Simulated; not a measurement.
## 1,1-elimination

Start structure (CH4AlCl, singlet), relaxed at PBE0-D4/def2-TZVP:

```json
{"atom": "Al1", "x (Å)": "-0.5312", "y (Å)": "-0.8548", "z (Å)": "-0.0487"}
{"atom": "C2", "x (Å)": "0.4047", "y (Å)": "0.8415", "z (Å)": "-0.0953"}
{"atom": "H3", "x (Å)": "-1.6406", "y (Å)": "-1.3289", "z (Å)": "-1.0670"}
{"atom": "Cl4", "x (Å)": "-0.0454", "y (Å)": "-2.2098", "z (Å)": "1.4878"}
{"atom": "H5", "x (Å)": "1.4839", "y (Å)": "0.6845", "z (Å)": "-0.1881"}
{"atom": "H6", "x (Å)": "0.2492", "y (Å)": "1.3942", "z (Å)": "0.8364"}
{"atom": "H7", "x (Å)": "0.0794", "y (Å)": "1.4732", "z (Å)": "-0.9251"}
```

The step: CH₄AlCl ([CH3][AlH][Cl]) → AlCl + CH₄; bonds formed: C2–H3; bonds broken: Al1–C2, Al1–H3. Program: an electronic-structure code. Basis: def2-TZVPP and def2-QZVPP. Cores are frozen in the correlated methods. Extrapolation: Hartree–Fock as exp(−7.88 √X), correlation as X^−2.97. Energies below are by CCSD(T) at an estimated basis limit (MP2 extrapolated from triple and quadruple zeta, plus CCSD(T) − MP2 in triple zeta).

(1) What are the electronic barrier and the energy of the step, from the start structure to the end structure? (To be estimated.)

The T1 diagnostic stays at or below 0.016. The restricted Hartree–Fock reference is unstable towards an unrestricted one at one or more of these structures. A large double-excitation amplitude points to some diradical character; no triplet was computed. The end structure is not quite a true minimum (one mode of 33i cm⁻¹).

## Answers

(1) By the calculation: Barrier 81.26 kcal/mol; step energy 11.73 kcal/mol (uphill); reverse barrier, their difference, 69.52 kcal/mol. Barrier and step energy count from the start structure, the reverse barrier from the end structure.

The saddle point: One imaginary mode of 1456i cm⁻¹.
```tsv
pair	start (Å)	saddle (Å)	end (Å)
C2–H3	3.14	1.73	1.09
Al1–C2	1.94	2.18	3.66
Al1–H3	1.58	1.57	3.40
```

Zero-point energy (harmonic, PBE0-D4): ZPE is 27.30 kcal/mol at the start and 25.54 kcal/mol at the saddle, so the barrier goes from 81.26 to 79.49 kcal/mol.

Labels in which every atom is bracketed show which atoms are joined, not bond orders.

For scale, one of the runs: CCSD(T)/def2-TZVPP, 171 basis functions, launched by `dft run in.yaml --threads 2 --pin off --events-out ev --progress --plain --max-ram 4352MiB`. Hardware: 2 CPU threads of an Arm Neoverse N1, shared host. Wall time 39 s; peak host memory 1.3 GiB.
